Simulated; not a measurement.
Input file for the program: R-wB97X-V/def2-TZVPPD on PH3 (SMILES P). Files ending in .json are basis or fitting sets from the Basis Set Exchange.

Input:
```yaml
crystal:
  periodic: [false, false, false]
  atoms:
    - {symbol: P, position_ang: [-0.24764424, 0.17427799, -0.36627793]}
    - {symbol: H, position_ang: [0.82048349, -0.50433316, -0.99940564]}
    - {symbol: H, position_ang: [-1.26217927, -0.59182909, -0.98737294]}
    - {symbol: H, position_ang: [-0.29698101, 1.22822421, -1.30892415]}
basis:
  gaussian:
    orbitals: def2-TZVPPD.json
hamiltonian:
  xc: {name: wB97X-V}
scf: {lower_state_search: off}
```

It printed:

```
WARN dft: RAYON_NUM_THREADS=1 ignored (pool sized by the plan → 1); use --threads N
Functional definition: wB97X-V
these checks for a lower state are left out or cut short: stability, starts, cluster_reference, orbital_swaps, neighbouring_geometries, increment
integrals: 0.03 GiB planned
502 factors; their error is unknown
integrals: 0.06 GiB planned
148 factors; integrals over basis functions are off by at most 2.9e-5 eV
mean field: 0.29 GiB planned
mean field evaluation 1: about -9335.8825 eV, gradient 7.0e0 eV
mean field evaluation 2: about -9336.0880 eV, gradient 3.2e0 eV
mean field evaluation 4: about -9336.1170 eV, gradient 1.8e-1 eV
mean field evaluation 8: about -9336.1212 eV, gradient 3.8e-2 eV
mean field -9336.12120604 eV, -343.0961260719 hartree, gradient 8.4e-6 eV, S^2 0.000000; 0 other end points of the search recorded, 0 dependent functions left out
reference -9336.12120463 eV, -343.0961260200 hartree; 9, 9 occupied and 90, 90 virtual orbitals, 502 factors
Total energy: -9336.12120463 eV, -343.0961260200 hartree
Checks for a lower state left out: stability, starts, cluster_reference, orbital_swaps, neighbouring_geometries, increment
```

Self-consistency was reached.

Cost: about 0.8 core-seconds (a rough figure).
